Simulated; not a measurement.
Program: an electronic-structure code.

Input:

```yaml
crystal:
  periodic: [false, false, false]
  atoms:
    - { symbol: "N", position_ang: [-1.032347, 0.979356, -0.716622] }
    - { symbol: C, position_ang: [-0.937284, -0.064792, 0.018387] }
    - { symbol: C, position_ang: [0.417293, -0.60214, 0.431279] }
    - { symbol: "N", position_ang: [1.579611, 0.121478, -0.050567] }
    - { symbol: H, position_ang: [-2.026346, 1.200245, -0.898774] }
    - { symbol: H, position_ang: [-1.816951, -0.642241, 0.40301] }
    - { symbol: H, position_ang: [0.436625, -0.655666, 1.545824] }
    - { symbol: H, position_ang: [0.472092, -1.669246, 0.109901] }
    - { symbol: H, position_ang: [1.478844, 1.105346, 0.237669] }
    - { symbol: H, position_ang: [1.511664, 0.176561, -1.077008] }
basis:
  gaussian: { orbitals: def2-SVP }
hamiltonian:
  xc: pbe
neb:
  order_check: false
  images: 5
  f_tol: 0.03
  max_iterations: 8
  optimiser: lbfgs
  climbing: true
  final_atoms:
    - { symbol: "N", position_ang: [-1.032347, 0.979356, -0.716622] }
    - { symbol: C, position_ang: [-0.937284, -0.064792, 0.018387] }
    - { symbol: C, position_ang: [0.417293, -0.60214, 0.431279] }
    - { symbol: "N", position_ang: [1.579611, 0.121478, -0.050567] }
    - { symbol: H, position_ang: [-2.026346, 1.200245, -0.898774] }
    - { symbol: H, position_ang: [-1.816951, -0.642241, 0.40301] }
    - { symbol: H, position_ang: [0.436625, -0.655666, 1.545824] }
    - { symbol: H, position_ang: [0.472092, -1.669246, 0.109901] }
    - { symbol: H, position_ang: [1.478844, 1.105346, 0.237669] }
    - { symbol: H, position_ang: [1.511664, 0.176561, -1.077008] }
  initial_path: idpp
```

Command:

```bash
$ dft run input.yaml --threads 1 --pin off --max-ram 2048MiB --backend cpu --events-out ev --progress --plain --runs-dir out
```

Q: What does the program answer?

A: The program refused the input.

```
Error: invalid value for `neb.final_atoms`: is identical to crystal.atoms — the two endpoints must differ for a path to exist
```

Timing: the PBE/def2-SVP path search behind this (10 atoms in its input) lasted 0.07 s of wall time on one thread of Intel Xeon at 2.5 GHz (Skylake/Cascade Lake). The host was shared, so the time is rough. The program was a development build.
